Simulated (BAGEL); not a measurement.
# C2H5NO (Acetaldoxime) at HF/6-31G(d) (density fitting with qzvpp-jkfit, spherical functions)

Aim: the vertical ionisation energy of C2H5NO (Acetaldoxime) at HF/6-31G* (density fitting with qzvpp-jkfit, spherical functions), from 2 runs. 

Program for the calculation: BAGEL 1.2.2.

2 further runs of the same task are left out: 2 set aside as unsound or not needed. Runs told in other sessions of the task aren't counted.

## (1) The system as given

C2H5NO has 9 atoms, charge 0, and is taken as a singlet. SMILES: `C/C=N/O`. Geometry: relaxed at GFN2-xTB. This is one conformer, not always the lowest.

Bond lengths: C1–C2 1.484 Å, C2–N3 1.260 Å, N3–O4 1.395 Å, C1–H5 1.089 Å, C1–H6 1.086 Å, C1–H7 1.089 Å, C2–H8 1.092 Å, O4–H9 0.967 Å. Some angles: C1–C2–N3 120.0°, C2–N3–O4 115.7°, C1–C2–H8 117.8°, N3–C2–H8 122.2°, C2–C1–H5 109.7°, C2–C1–H6 110.3°, C2–C1–H7 109.8°, N3–O4–H9 104.2°, H5–C1–H6 109.6°, H5–C1–H7 107.9°.

## (2) A single-point energy at HF/6-31G(d) (density fitting with qzvpp-jkfit, spherical functions)

Contents of input.json:

```json
{ "bagel": [

{
  "title": "molecule",
  "basis": "6-31gs.json",
  "df_basis": "qzvpp-jkfit",
  "angstrom": true,
  "geometry": [
    { "atom": "C", "xyz": [      -0.999910,       0.591080,       0.691300 ] },
    { "atom": "C", "xyz": [      -0.180670,      -0.227120,      -0.236240 ] },
    { "atom": "N", "xyz": [       1.076220,      -0.144370,      -0.206960 ] },
    { "atom": "O", "xyz": [       1.757500,      -0.948700,      -1.120260 ] },
    { "atom": "H", "xyz": [      -1.610720,      -0.060600,       1.314540 ] },
    { "atom": "H", "xyz": [      -0.358960,       1.201220,       1.321310 ] },
    { "atom": "H", "xyz": [      -1.670660,       1.233610,       0.122110 ] },
    { "atom": "H", "xyz": [      -0.703640,      -0.887990,      -0.929880 ] },
    { "atom": "H", "xyz": [       2.690850,      -0.757130,      -0.955920 ] }
  ]
},

{ "title": "hf" },

{ "title": "print", "file": "orbitals.molden", "orbitals": true }

]}
```

The basis set 6-31G* is read from a file made from the Basis Set Exchange's data (not shown).

On the command line:

```sh
BAGEL_NUM_THREADS=1 BAGEL input.json > input.out
```

Output:

```text
* using 1 threads per process

  ===============================================================
  ===============================================================

  *** Geometry ***

  { "atom" : "C", "xyz" : [     -1.889556,      1.116979,      1.306368 ] },
  { "atom" : "C", "xyz" : [     -0.341417,     -0.429195,     -0.446429 ] },
  { "atom" : "N", "xyz" : [      2.033761,     -0.272820,     -0.391098 ] },
  { "atom" : "O", "xyz" : [      3.321194,     -1.792783,     -2.116985 ] },
  { "atom" : "H", "xyz" : [     -3.043820,     -0.114517,      2.484121 ] },
  { "atom" : "H", "xyz" : [     -0.678336,      2.269977,      2.496914 ] },
  { "atom" : "H", "xyz" : [     -3.157090,      2.331185,      0.230754 ] },
  { "atom" : "H", "xyz" : [     -1.329687,     -1.678058,     -1.757219 ] },
  { "atom" : "H", "xyz" : [      5.084970,     -1.430768,     -1.806427 ] },

  Number of auxiliary basis functions:      394

  Since a DF basis is specified, we compute 2- and 3-index integrals:
    o Being stored without compression. Storage requirement is 0.014 GB

  Number of basis functions:       66
  Number of electrons      :       32

    * METHOD: MOLECULE                             0.14

  *** RHF ***

  === Nuclear Repulsion ===
   117.5378855714

      * DIIS with orbital gradients will be used.

  === RHF iteration (6-31gs.json) ===
      0       -207.72294937          0.02020725           0.03
      1       -207.84096442          0.01083818           0.03
      2       -207.87690001          0.00254572           0.03
      3       -207.87949423          0.00074345           0.03
      4       -207.87972856          0.00019427           0.03
      5       -207.87976698          0.00008811           0.03
      6       -207.87977169          0.00004316           0.03
      7       -207.87977277          0.00001008           0.03
      8       -207.87977285          0.00000231           0.03
      9       -207.87977285          0.00000093           0.03
     10       -207.87977285          0.00000033           0.03
     11       -207.87977285          0.00000016           0.03
     12       -207.87977285          0.00000005           0.03
     13       -207.87977285          0.00000002           0.03
     14       -207.87977285          0.00000001           0.03
    * SCF iteration converged.

    * Permanent dipole moment:
           (    0.310617,    -0.127863,    -0.154864) a.u.

    * METHOD: HF                                   0.48

    * METHOD: PRINT                                0.01

  ===============================================================
```

Run time: 0.76 s. Hardware: 1 thread of Arm Neoverse V1, shared host; peak memory 0.08 GiB.

## (3) The doublet cation at the same level

Contents of calc.json:

```json
{ "bagel": [

{
  "title": "molecule",
  "basis": "6-31gs.json",
  "df_basis": "qzvpp-jkfit",
  "angstrom": "true",
  "geometry": [
    { "atom": "C", "xyz": [   -0.999910,    0.591080,    0.691300 ] },
    { "atom": "C", "xyz": [   -0.180670,   -0.227120,   -0.236240 ] },
    { "atom": "N", "xyz": [    1.076220,   -0.144370,   -0.206960 ] },
    { "atom": "O", "xyz": [    1.757500,   -0.948700,   -1.120260 ] },
    { "atom": "H", "xyz": [   -1.610720,   -0.060600,    1.314540 ] },
    { "atom": "H", "xyz": [   -0.358960,    1.201220,    1.321310 ] },
    { "atom": "H", "xyz": [   -1.670660,    1.233610,    0.122110 ] },
    { "atom": "H", "xyz": [   -0.703640,   -0.887990,   -0.929880 ] },
    { "atom": "H", "xyz": [    2.690850,   -0.757130,   -0.955920 ] }
  ]
},
{
  "title": "uhf",
  "charge": 1,
  "nopen": 1
},
{
  "title": "print",
  "file": "orbitals.molden",
  "orbitals": "true"
}

]}
```

The basis set 6-31G* is read from a file made from the Basis Set Exchange's data (not shown).

On the command line:

```sh
BAGEL_NUM_THREADS=1 BAGEL calc.json > calc.out
```

Output:

```text
* using 1 threads per process

  ===============================================================
  ===============================================================

  *** Geometry ***

  { "atom" : "C", "xyz" : [     -1.889556,      1.116979,      1.306368 ] },
  { "atom" : "C", "xyz" : [     -0.341417,     -0.429195,     -0.446429 ] },
  { "atom" : "N", "xyz" : [      2.033761,     -0.272820,     -0.391098 ] },
  { "atom" : "O", "xyz" : [      3.321194,     -1.792783,     -2.116985 ] },
  { "atom" : "H", "xyz" : [     -3.043820,     -0.114517,      2.484121 ] },
  { "atom" : "H", "xyz" : [     -0.678336,      2.269977,      2.496914 ] },
  { "atom" : "H", "xyz" : [     -3.157090,      2.331185,      0.230754 ] },
  { "atom" : "H", "xyz" : [     -1.329687,     -1.678058,     -1.757219 ] },
  { "atom" : "H", "xyz" : [      5.084970,     -1.430768,     -1.806427 ] },

  Number of auxiliary basis functions:      394

  Since a DF basis is specified, we compute 2- and 3-index integrals:
    o Being stored without compression. Storage requirement is 0.014 GB

  Number of basis functions:       66
  Number of electrons      :       32

    * METHOD: MOLECULE                             0.14

  *** Open-shell HF ***

  === Nuclear Repulsion ===
   117.5378855714

      * DIIS with orbital gradients will be used.

  === UHF iteration (6-31gs.json) ===
      0       -207.43705657          0.03187661           0.05
      1       -207.52204679          0.01666834           0.05
      2       -207.53453245          0.01274483           0.05
      3       -207.54680661          0.00190424           0.05
      4       -207.54768648          0.00077250           0.05
      5       -207.54793336          0.00045851           0.05
      6       -207.54810316          0.00040451           0.05
      7       -207.54819385          0.00040559           0.05
      8       -207.54819994          0.00036441           0.05
      9       -207.54832079          0.00040229           0.05
[... 26 lines of this table left out ...]
     36       -207.55046889          0.00000003           0.05
     37       -207.55046889          0.00000002           0.05
     38       -207.55046889          0.00000002           0.05
     39       -207.55046889          0.00000001           0.05
    * SCF iteration converged.

    * S^2 (UHF) is 0.7823

    * Permanent dipole moment:
           (   -0.319247,     0.376362,     0.424823) a.u.

    * METHOD: UHF                                  2.17

    * METHOD: PRINT                                0.01

  ===============================================================
```

Run time: 2.5 s. Hardware: 1 thread of Arm Neoverse V1, shared host; peak memory 0.079 GiB.

## (4) Results

Level: HF/6-31G* (density fitting with qzvpp-jkfit, spherical functions).

```
                                          quantity          value
                      singlet C2H5NO: total energy  -207.87977 Eh
                     singlet C2H5NO: dipole moment         0.94 D
                       singlet C2H5NO: HOMO energy      -10.45 eV
                       singlet C2H5NO: LUMO energy        4.97 eV
                     singlet C2H5NO: HOMO–LUMO gap       15.43 eV
                      doublet cation: total energy  -207.55047 Eh
                              doublet cation: ⟨S²⟩          0.782
vertical ionisation energy (to the doublet cation)       8.961 eV
```

**Reading.** Removing an electron at fixed nuclei costs 8.96 eV (865 kJ/mol). The negative HOMO energy of the first species, 10.45 eV, lies 1.49 eV above that difference.
